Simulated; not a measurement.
Stretching the B1–F2 bond in BF (multiplicity 1 held). Energies count from the point at 1.265 Å.


Restricted levels (R-, RO-) in cc, def2 and unpolarised 6-31G sets keep to the state of the molecule at rest. U- levels take the lowest unrestricted solution at each point, which mixes spins at long bonds. Curves can end on different states.

Cores are frozen in the correlated methods.

Run with an electronic-structure code. Each number belongs to the level named beside it.

Question: One of these levels gives 7.948 eV for the energy at R = 5.060 Å. Which?
A) U-HF/6-31G
B) R-MP2/6-31G
C) R-CCSD/6-31G

Answer: B, R-MP2/6-31G. The others give 4.808 (U-HF/6-31G), 6.690 (R-CCSD/6-31G). At this distance restricted CCSD ends too high, as does restricted MP2: this is a failure of these methods on a closed-shell reference, and neither value is the bond's true energy.

Doubts at one or more of the structures used: a spin-contaminated determinant (U-HF/6-31G); a restricted determinant that unrestricted orbitals would lower (R-MP2/6-31G, R-CCSD/6-31G); other coupled-cluster roots lie near (R-CCSD/6-31G); T1 above 0.05 (R-CCSD/6-31G).
